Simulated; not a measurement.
**SiH₃ (doublet): inputs that go wrong at distance H1–H2 along a hydrogen transfer = 0.793 Å**

1 input is run for SiH₃ (doublet) as typed; the log has to tell whether the result can be used and what must change.

Method: the settings change from run to run; program: unnamed code, Gaussian basis.

11 further runs of the same task are left out: 1 that didn't finish, 10 set aside as unsound or not needed.

### Step 1. The system

The geometry derives from fragments relaxed apart (PBE0/def2-TZVP) and kept rigid, so it is no stationary point. A hydrogen atom is moved between rigid fragments.

4 atoms, charge 0, spin multiplicity 2.

Atoms are counted from 1 here; the program's logs count them from 0.

Bond lengths: H1–H2 0.793 Å, Si3–H4 1.532 Å.

### Step 2. Input 1

in.yaml

```yaml
crystal:
  periodic: [false, false, false]
  atoms:
    - {symbol: H, position_ang: [-2.398983, 0.047936, 0.000000]}
    - {symbol: H, position_ang: [-1.605983, 0.047936, 0.000000]}
    - {symbol: Si, position_ang: [0.125017, 0.047936, 0.000000]}
    - {symbol: H, position_ang: [0.521452, -1.431577, 0.000000]}
basis:
  gaussian: {orbitals: 6-31G}
magnetization: {spin_polarized: false, initial_magnetization: 1}
correlation: {method: sc_nevpt2, electrons: valence, active_space: {window: {electrons: 3, orbitals: 3}, states: [{multiplicity: 2, weights: [1, 1]}], root: 2}}
```

Started as:

```console
$ dft run in.yaml --threads 1 --pin off --events-out ev --progress --plain --max-ram 2393MiB
```

What it wrote:

```text
Error: the active space averages no state 2, counted from zero
```

Wall time 0.03 s (1 thread of Arm Neoverse V2, shared host).

**Diagnosis.** The run was refused. The root asked for lies beyond the states averaged. Cure: average more states or name a lower root.

### Step 3. How the runs ended

| input | level | ended | cause | time |
| --- | --- | --- | --- | --- |
| 1 | NEVPT2(3,3)/6-31G | refused | the root asked for lies beyond the states averaged | 0.03 s |

1 refused.
